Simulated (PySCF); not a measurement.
Static response to an electric field

3-oxetanone, C3H4O2.
Cartesian coordinates in Å at the GFN2-xTB, normal-mode sample at 600 K level; atoms count from 1:
```
atom  x, y, z in Å
O1     1.5792    1.2692    0.0344
C2     0.6702    0.5614    0.1314
C3    -0.8501    0.6283   -0.1225
O4    -0.9448   -0.7786   -0.1085
C5     0.4847   -0.9226    0.1127
H6    -1.4535    1.0656    0.7592
H7    -1.3468    1.1458   -1.0000
H8     0.6910   -1.3030    1.0553
H9     0.9492   -1.5638   -0.6258
```

Level: PBE0/def2-SVPD (PySCF), static field, nuclei fixed, core orbitals frozen in the response. The polarisability tensor in these axes (au):

```
x   46.58 -1.02  0.87
y   -1.02 44.10 -0.52
z    0.87 -0.52 32.96
```

What are the eigenvalues, a third of the trace, and Δα (Δα² = ½Σ(αi − αj)² over the three pairs)?

Principal values 32.88, 43.74 and 47.01 au; mean 41.21 au = 6.11 Å³ = 6.79 × 10⁻⁴⁰ C²·m²/J; Δα = 12.81 au (31 % of the mean).

What is the dipole moment, and where does it point?

(-0.58, -0.65, 0.30) D, 0.92 D in size, pointing from the negative to the positive side. Measured along this direction, the outermost atoms are O1 at the negative end and O4 at the positive end.

What would n − 1 = 2πNα be for an ideal gas of these molecules at 298.15 K and 1 atm, electronic part alone?

N = p/kT = 2.4615 × 10¹⁹ cm⁻³, so n − 1 = 2π × N × 6.11 × 10⁻²⁴ cm³ = 944 × 10⁻⁶ at long wavelengths, for an ideal gas.

Molar refractivity from α?

Lorentz–Lorenz: R = (4π/3)N_A α = 2.5225 cm³/(mol·Å³) × 6.11 Å³ = 15.4 cm³/mol, in the limit of long wavelengths.

Find the Langevin capture rate constant for NH4+ (18.034 u) meeting this molecule (72.021 u), k = 2.342 × 10⁻⁹ cm³/s × √(α in Å³ / reduced mass in u).

The reduced mass is 14.42 u, so k = 1.52 × 10⁻⁹ cm³/s. The formula leaves out the permanent dipole, which adds to the capture rate.

In a dilute gas of rigid molecules at 250 K, how does the orientational term μ²/3kT compare with the electronic polarisability?

In Gaussian units μ²/3kT = 8.21 Å³ against 6.11 Å³, a ratio of 1.35; the Debye molar polarisation (4π/3)N_A(α + μ²/3kT) is 36.1 cm³/mol, leaving out the vibrational part.

Form Σ f/ω² (atomic units) for the 5 lowest TDDFT singlets, given as eV and f, and set it beside the mean polarisability, which is this sum over all singlets: 4.45, 0.0004; 5.45, 0.0101; 7.12, 0.0032; 7.33, 0.0323; 7.36, 0.0271.

They add up to 1.13 au, 2.7 % of the 41.21 au; the largest single term is 0.45 au, from the state at 7.33 eV. Terms in order: 0.02, 0.25, 0.05, 0.45, 0.37 au. Higher excitations give the rest. The strengths listed sum to 0.073.

The geometry is no minimum: it is one classical normal-mode sample at 600 K about the GFN2-xTB minimum, 0.43 eV above it at that level.

Cost: the TDDFT PBE0/def2-SVPD run behind this (9 atoms in its input) needed 8.7 s of wall time on one thread (processor not recorded).
